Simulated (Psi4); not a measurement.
# BSiH2F (SMILES B[Si]F): UHF/def2-QZVP (density fitting, sweep point 5)

Aim: the vertical ionisation energy of BSiH2F at UHF/def2-QZVP (density fitting, sweep point 5), from 2 runs. 

The results are computed with Psi4 1.11.

### Step 1. The system as given

The species is BSiH2F (5 atoms), meant as a triplet with charge 0. SMILES: `B[Si]F`. Geometry: relaxed at GFN2-xTB.

Bond lengths: B1–Si2 1.877 Å, Si2–F3 1.654 Å, B1–H4 1.171 Å, B1–H5 1.174 Å. Angles: B1–Si2–F3 118.5°, Si2–B1–H4 120.0°, Si2–B1–H5 119.8°, H4–B1–H5 120.2°.

### Step 2. A single-point energy at UHF/def2-QZVP (density fitting, sweep point 5)

job.inp reads:

```
memory 1600 mb

molecule mol {
  0 3
  B      0.234950     0.685700    -0.124130
  Si    -0.890020    -0.807470    -0.293660
  F     -0.519870    -2.176130     0.558950
  H     -0.000350     1.667090    -0.717680
  H      1.175290     0.630810     0.576520
  symmetry c1
}

set reference uhf
set puream true
set scf_type df
set maxiter 150

result, w = energy('scf/def2-QZVP', return_wfn=True)
```

Started as:

```
$ psi4 -i job.inp -o job.out -n 1
```

job.out:

```text
Psi4 1.11 release

   => Loading Basis Set <=

    Name: DEF2-QZVP
    Role: ORBITAL
    Keyword: BASIS

         ---------------------------------------------------------
                                   SCF
                              UHF Reference
                        1 Threads,   1525 MiB Core
         ---------------------------------------------------------

  ==> Geometry <==

    Molecular point group: c1
    Full point group: C1

    Geometry (in Angstrom), charge = 0, multiplicity = 3:

       Center              X                  Y                   Z               Mass
    ------------   -----------------  -----------------  -----------------  -----------------
         B            0.751713440472     1.586838419705    -0.139039988243    11.009305360000
         SI          -0.373256559528     0.093668419705    -0.308569988243    27.976926534650
         F           -0.003106559528    -1.274991580295     0.544040011757    18.998403162730
         H            0.516413440472     2.568228419705    -0.732589988243     1.007825032230
         H            1.692053440472     1.531948419705     0.561610011757     1.007825032230

  Running in c1 symmetry.

  Rotational constants: A =      1.18208  B =      0.22113  C =      0.18628 [cm^-1]
  Rotational constants: A =  35437.73526  B =   6629.24460  C =   5584.55726 [MHz]
  Nuclear repulsion =   80.830231592822145

  Charge       = 0
  Multiplicity = 3
  Electrons    = 30
  Nalpha       = 16
  Nbeta        = 14

  ==> Algorithm <==

  SCF Algorithm Type is DF.
  DIIS enabled.
  MOM disabled.
  Fractional occupation disabled.
  Guess Type is SAD.
  Energy threshold   = 1.00e-06
  Density threshold  = 1.00e-06
  Integral threshold = 1.00e-12

  ==> Primary Basis <==

  Basis Set: DEF2-QZVP
    Blend: DEF2-QZVP
    Number of shells: 76
    Number of basis functions: 244
    Number of Cartesian functions: 300
    Spherical Harmonics?: true
    Max angular momentum: 4

   => Loading Basis Set <=

    Name: (DEF2-QZVP AUX)
    Role: JKFIT
    Keyword: DF_BASIS_SCF

  ==> Integral Setup <==

  DFHelper Memory: AOs need 0.146 GiB; user supplied 1.118 GiB.
  SCF_SUBTYPE=INCORE selected. In-core MEM_DF algorithm will be used.
  Using in-core AOs.

  ==> MemDFJK: Density-Fitted J/K Matrices <==

    J tasked:                   Yes
    K tasked:                   Yes
    wK tasked:                   No
    Memory [MiB]:              1144
    Algorithm:                 Core
    Schwarz Cutoff:           1E-12
    Mask sparsity (%):       5.4925
    Fitting Condition:        1E-10

   => Auxiliary Basis Set <=

  Basis Set: (DEF2-QZVP AUX)
    Blend: DEF2-UNIVERSAL-JKFIT
    Number of shells: 100
    Number of basis functions: 316
    Number of Cartesian functions: 377
    Spherical Harmonics?: true
    Max angular momentum: 4

  Minimum eigenvalue in the overlap matrix is 9.8043486990E-05.
  Reciprocal condition number of the overlap matrix is 1.2946785444E-05.
    Using symmetric orthogonalization.

  ==> Pre-Iterations <==

  SCF Guess: Superposition of Atomic Densities via on-the-fly atomic UHF (no occupation information).

   -------------------------
    Irrep   Nso     Nmo
   -------------------------
     A        244     244
   -------------------------
    Total     244     244
   -------------------------

  ==> Iterations <==

                           Total Energy        Delta E     RMS |[F,P]|

   @DF-UHF iter SAD:  -413.18547462990676   -4.13185e+02   0.00000e+00
   @DF-UHF iter   1:  -414.16656034559043   -9.81086e-01   1.66883e-03 ADIIS/DIIS
   @DF-UHF iter   2:  -414.23890845681802   -7.23481e-02   9.44123e-04 ADIIS/DIIS
   @DF-UHF iter   3:  -414.25743954006828   -1.85311e-02   2.01343e-04 ADIIS/DIIS
   @DF-UHF iter   4:  -414.26010532969269   -2.66579e-03   8.28102e-05 DIIS
   @DF-UHF iter   5:  -414.26127612182535   -1.17079e-03   4.44660e-05 DIIS
   @DF-UHF iter   6:  -414.26173407130801   -4.57949e-04   3.11733e-05 DIIS
   @DF-UHF iter   7:  -414.26212263656129   -3.88565e-04   1.93665e-05 DIIS
   @DF-UHF iter   8:  -414.26232205162273   -1.99415e-04   7.12558e-06 DIIS
   @DF-UHF iter   9:  -414.26233927778236   -1.72262e-05   2.57397e-06 DIIS
   @DF-UHF iter  10:  -414.26234113668784   -1.85891e-06   1.03269e-06 DIIS
   @DF-UHF iter  11:  -414.26234133665014   -1.99962e-07   3.92739e-07 DIIS
  Energy and wave function converged.

  ==> Post-Iterations <==

   @Spin Contamination Metric:   8.769873521E-03
   @S^2 Expected:                2.000000000E+00
   @S^2 Observed:                2.008769874E+00
   @S   Expected:                1.000000000E+00
   @S   Observed:                1.000000000E+00

    Orbital Energies [Eh]
    ---------------------

    Alpha Occupied:

       1A    -68.839617     2A    -26.289996     3A     -7.613194
       4A     -6.184838     5A     -4.294200     6A     -4.293886
       7A     -4.284417     8A     -1.584121     9A     -0.800054
      10A     -0.716859    11A     -0.668671    12A     -0.665455
      13A     -0.564055    14A     -0.515086    15A     -0.387689
      16A     -0.325957

    Alpha Virtual:

      17A      0.051782    18A      0.086545    19A      0.098109
      20A      0.128632    21A      0.142923    22A      0.142955
      23A      0.153191    24A      0.190661    25A      0.210194
      26A      0.222144    27A      0.263037    28A      0.280213
      29A      0.289394    30A      0.322338    31A      0.327192
      32A      0.340063    33A      0.421168    34A      0.431954
      35A      0.438305    36A      0.474505    37A      0.510902
      38A      0.520944    39A      0.551394    40A      0.552090
      41A      0.566385    42A      0.574378    43A      0.615437
      44A      0.650986    45A      0.668704    46A      0.681281
      47A      0.701838    48A      0.739867    49A      0.755500
      50A      0.782944    51A      0.787004    52A      0.821073
      53A      0.833554    54A      0.852944    55A      0.865828
      56A      0.872956    57A      0.907512    58A      0.938857
      59A      0.946873    60A      0.989794    61A      1.028250
      62A      1.047358    63A      1.052655    64A      1.119813
      65A      1.145038    66A      1.159586    67A      1.218635
      68A      1.268140    69A      1.315470    70A      1.346648
      71A      1.364904    72A      1.375811    73A      1.401849
      74A      1.426309    75A      1.490679    76A      1.493294
      77A      1.544999    78A      1.552094    79A      1.603635
      80A      1.637467    81A      1.662467    82A      1.704581
      83A      1.740281    84A      1.767436    85A      1.774925
      86A      1.876648    87A      1.887322    88A      1.914500
      89A      1.925698    90A      1.974024    91A      2.042626
      92A      2.052469    93A      2.079803    94A      2.149051
      95A      2.181193    96A      2.186868    97A      2.215749
      98A      2.223742    99A      2.281426   100A      2.293158
     101A      2.315326   102A      2.342440   103A      2.351545
     104A      2.375643   105A      2.402713   106A      2.420624
     107A      2.456587   108A      2.527689   109A      2.553628
     110A      2.572072   111A      2.619490   112A      2.645818
     113A      2.691714   114A      2.765458   115A      2.802103
     116A      2.824007   117A      2.832012   118A      2.860580
     119A      2.861274   120A      2.935100   121A      3.000477
     122A      3.015592   123A      3.083558   124A      3.128803
     125A      3.184750   126A      3.218781   127A      3.230636
     128A      3.257232   129A      3.282447   130A      3.340666
     131A      3.526260   132A      3.571457   133A      3.683169
     134A      3.699455   135A      3.799454   136A      3.818230
     137A      3.832241   138A      3.886984   139A      3.909038
     140A      3.940781   141A      3.972807   142A      3.979640
     143A      4.013735   144A      4.255368   145A      4.311168
     146A      4.321675   147A      4.377213   148A      4.549377
     149A      4.587854   150A      4.590079   151A      4.664548
     152A      4.734733   153A      4.756280   154A      4.773978
     155A      4.837009   156A      4.844693   157A      4.974872
     158A      4.979062   159A      5.018511   160A      5.047280
     161A      5.082062   162A      5.110328   163A      5.123538
     164A      5.329051   165A      5.535261   166A      5.580905
     167A      5.593854   168A      5.658351   169A      5.865523
     170A      5.943332   171A      6.020348   172A      6.084969
     173A      6.111608   174A      6.248926   175A      6.276361
     176A      6.299543   177A      6.353428   178A      6.477052
     179A      6.488171   180A      6.918744   181A      6.955637
     182A      6.982978   183A      7.020322   184A      7.094819
     185A      7.263427   186A      7.294657   187A      7.390247
     188A      7.396268   189A      7.515667   190A      7.620580
     191A      7.703071   192A      7.741190   193A      7.742986
     194A      7.865168   195A      7.882472   196A      8.056325
     197A      8.448772   198A      8.611475   199A      8.620952
     200A      8.689154   201A      8.858111   202A      8.900140
     203A      8.955918   204A      9.035620   205A      9.096835
     206A      9.181036   207A      9.256098   208A      9.391175
     209A      9.736231   210A      9.832977   211A     10.033224
     212A     10.709408   213A     11.899027   214A     12.001762
     215A     12.004026   216A     12.009208   217A     12.009290
     218A     12.022065   219A     12.030236   220A     12.063624
     221A     12.070165   222A     12.101768   223A     12.465796
     224A     13.296079   225A     15.295509   226A     15.297593
     227A     15.407984   228A     15.424786   229A     15.621437
     230A     15.640391   231A     15.689781   232A     16.218721
     233A     16.623538   234A     16.639109   235A     16.938647
     236A     16.986975   237A     17.095292   238A     17.436378
     239A     20.454306   240A     55.608572   241A     59.209801
     242A    104.452788   243A    288.850581   244A    319.546819

    Beta Occupied:

       1A    -68.829669     2A    -26.284647     3A     -7.605916
       4A     -6.171490     5A     -4.279318     6A     -4.271499
       7A     -4.269929     8A     -1.569417     9A     -0.742798
      10A     -0.687487    11A     -0.646715    12A     -0.646684
      13A     -0.511373    14A     -0.480155

    Beta Virtual:

      15A      0.013046    16A      0.013783    17A      0.097772
      18A      0.112063    19A      0.115049    20A      0.135099
      21A      0.158112    22A      0.176933    23A      0.179737
      24A      0.221589    25A      0.241489    26A      0.262709
      27A      0.300892    28A      0.301406    29A      0.332103
      30A      0.341283    31A      0.352774    32A      0.360368
      33A      0.435549    34A      0.448091    35A      0.452339
      36A      0.486084    37A      0.520377    38A      0.530226
      39A      0.572288    40A      0.573653    41A      0.579861
      42A      0.583780    43A      0.633410    44A      0.675158
      45A      0.677250    46A      0.688395    47A      0.712349
      48A      0.774835    49A      0.800719    50A      0.815852
      51A      0.825809    52A      0.841766    53A      0.865109
      54A      0.876030    55A      0.888601    56A      0.903574
      57A      0.929956    58A      0.956098    59A      0.962922
      60A      1.016403    61A      1.039176    62A      1.065529
      63A      1.073732    64A      1.127786    65A      1.163735
      66A      1.167541    67A      1.231318    68A      1.275911
      69A      1.320396    70A      1.366234    71A      1.381115
      72A      1.384197    73A      1.410539    74A      1.442287
      75A      1.499358    76A      1.505850    77A      1.557650
      78A      1.559919    79A      1.609305    80A      1.649594
      81A      1.676479    82A      1.714678    83A      1.759892
      84A      1.778238    85A      1.782775    86A      1.891245
      87A      1.899134    88A      1.935442    89A      1.937403
      90A      1.981683    91A      2.052710    92A      2.061325
      93A      2.090655    94A      2.167578    95A      2.190440
      96A      2.200784    97A      2.230969    98A      2.235440
      99A      2.311906   100A      2.314972   101A      2.346503
     102A      2.360229   103A      2.363310   104A      2.388949
     105A      2.421326   106A      2.448378   107A      2.465699
     108A      2.540582   109A      2.562848   110A      2.586952
     111A      2.621792   112A      2.654639   113A      2.696770
     114A      2.780150   115A      2.811745   116A      2.829450
     117A      2.834872   118A      2.866495   119A      2.878216
     120A      2.940824   121A      3.011924   122A      3.020338
     123A      3.089715   124A      3.135310   125A      3.195284
     126A      3.222115   127A      3.236480   128A      3.265195
     129A      3.293946   130A      3.342230   131A      3.529423
     132A      3.575509   133A      3.686311   134A      3.703884
     135A      3.811139   136A      3.830127   137A      3.841625
     138A      3.892933   139A      3.917936   140A      3.950044
     141A      3.979020   142A      3.987006   143A      4.024081
     144A      4.260769   145A      4.317351   146A      4.332697
     147A      4.387161   148A      4.558016   149A      4.589698
     150A      4.593116   151A      4.669035   152A      4.738842
     153A      4.765283   154A      4.778087   155A      4.842987
     156A      4.847618   157A      4.980313   158A      4.984133
     159A      5.023267   160A      5.051432   161A      5.087715
     162A      5.115202   163A      5.128155   164A      5.334524
     165A      5.540733   166A      5.588293   167A      5.599606
     168A      5.664679   169A      5.869498   170A      5.949886
     171A      6.025506   172A      6.091416   173A      6.119998
     174A      6.252799   175A      6.280798   176A      6.300174
     177A      6.355544   178A      6.478830   179A      6.488915
     180A      6.925666   181A      6.960821   182A      6.983837
     183A      7.027032   184A      7.095140   185A      7.265139
     186A      7.296250   187A      7.394021   188A      7.397224
     189A      7.516413   190A      7.621401   191A      7.704677
     192A      7.742621   193A      7.743685   194A      7.867145
     195A      7.883695   196A      8.056545   197A      8.448736
     198A      8.611442   199A      8.620847   200A      8.689012
     201A      8.858801   202A      8.900359   203A      8.956251
     204A      9.035719   205A      9.096991   206A      9.181359
     207A      9.256099   208A      9.391195   209A      9.736505
     210A      9.832954   211A     10.033484   212A     10.710753
     213A     11.914305   214A     12.003065   215A     12.005455
     216A     12.010718   217A     12.010929   218A     12.024131
     219A     12.031681   220A     12.065665   221A     12.071720
     222A     12.103395   223A     12.479177   224A     13.301816
     225A     15.299162   226A     15.301214   227A     15.411476
     228A     15.428246   229A     15.625006   230A     15.644387
     231A     15.692923   232A     16.223600   233A     16.628666
     234A     16.644284   235A     16.942852   236A     16.990961
     237A     17.101745   238A     17.441082   239A     20.457732
     240A     55.610889   241A     59.216261   242A    104.454040
     243A    288.851201   244A    319.550203

    Final Occupation by Irrep:
              A
    DOCC [    14 ]
    SOCC [     2 ]
    NA   [    16 ]
    NB   [    14 ]

  @DF-UHF Final Energy:  -414.26234133665014

   => Energetics <=

    Nuclear Repulsion Energy =             80.8302315928221446
    One-Electron Energy =                -735.1600018629435453
    Two-Electron Energy =                 240.0674289334711773
    Total Energy =                       -414.2623413366501381

  UHF NO Occupations:
  HONO-2 :   14  A 1.9965834
  HONO-1 :   15  A 1.0000000
  HONO-0 :   16  A 1.0000000
  LUNO+0 :   17  A 0.0034166
  LUNO+1 :   18  A 0.0004078
  LUNO+2 :   19  A 0.0002768
  LUNO+3 :   20  A 0.0001453

Computation Completed

Properties will be evaluated at   0.000000,   0.000000,   0.000000 [a0]

Properties computed using the SCF density matrix

 Multipole Moments:

 ------------------------------------------------------------------------------------
     Multipole            Electronic (a.u.)      Nuclear  (a.u.)        Total (a.u.)
 ------------------------------------------------------------------------------------

 L = 1.  Multiply by 2.5417464519 to convert [e a0] to [Debye]
 Dipole X            :         -1.6619618            1.3482879           -0.3136739
 Dipole Y            :         -3.2490308            3.5353045            0.2862737
 Dipole Z            :          0.2000223           -0.5476420           -0.3476197
 Magnitude           :                                                    0.5488018

 ------------------------------------------------------------------------------------

	total time  =          2 seconds =       0.03 minutes

    Psi4 run time: 0:00:02.39
```

It took 3.3 s on 1 thread of Intel Xeon 6975P-C (Granite Rapids), shared host; peak memory 0.39 GiB.

[end of part 1 of 2]
